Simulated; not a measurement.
C5H8 can be A, `C1C[C@H]2C[C@@H]12`, or B, `C=CCC=C`.

Isolated molecules relaxed with PBE0-D4/def2-TZVP; ΔE leaves out vibrations. CCSD(T)/CBS adds triple-zeta CCSD(T) − MP2 to the extrapolated MP2 energy (def2 sets, frozen cores). Functionals use def2-TZVPP. B3LYP here is the variant with VWN-RPA as its local correlation; programs differ in this. Each species was taken in one conformer, which may not be the lowest.

(1) Which isomer does CCSD(T)/CBS put lower? Give the gap. (An estimate is asked.)

(2) Give E(B) − E(A) in kJ/mol with PBE0-D4, B2PLYP, PBE-D4, LDA (SPW92), MP2/def2-TZVPP, B3LYP, ωB97M-V. (Best estimate.)

(3) Does the order hold for the free energy at 298.15 K (harmonic terms from PBE0-D4)? (Best estimate.)

Largest T1 diagnostic: 0.011.

## Answers

(1) The calculation gave: B, by 46.8 kJ/mol.

(2) The calculation gave: PBE0-D4 -16.1, B2PLYP -56.2, PBE-D4 -29.2, LDA (SPW92) 5.0, MP2/def2-TZVPP -24.8, B3LYP -67.4, ωB97M-V -33.5. The order is the other way round with LDA (SPW92).

(3) The calculation gave: Yes: G(B) − G(A) = -59.6 kJ/mol, for one conformer each.

At CCSD(T), def2-SVP lies +6.9 kJ/mol from the extrapolated value and def2-TZVPP +1.5 kJ/mol. In def2-TZVPP, CCSD(T) changes the Hartree–Fock value by +31.4 kJ/mol (the triples alone add −0.6 kJ/mol) and MP2 changes it by +51.9 kJ/mol.

Wall-clock times of runs on species here (13 atoms): PBE-D4/def2-TZVPP single point (2 runs), 2.3 to 2.8 s each; CCSD(T)/def2-SVP single point (2 runs), 2.6 to 4.9 s each; PBE0-D4/def2-TZVP relaxation (2 runs), 17 to 18 s each; PBE0-D4/def2-TZVP vibrational analysis (2 runs), 95 s to 2.6 min each. They ran on 4 threads of AMD EPYC 7R43 or Arm Neoverse V1. The hosts were shared, so the times are rough. The program was a development build.
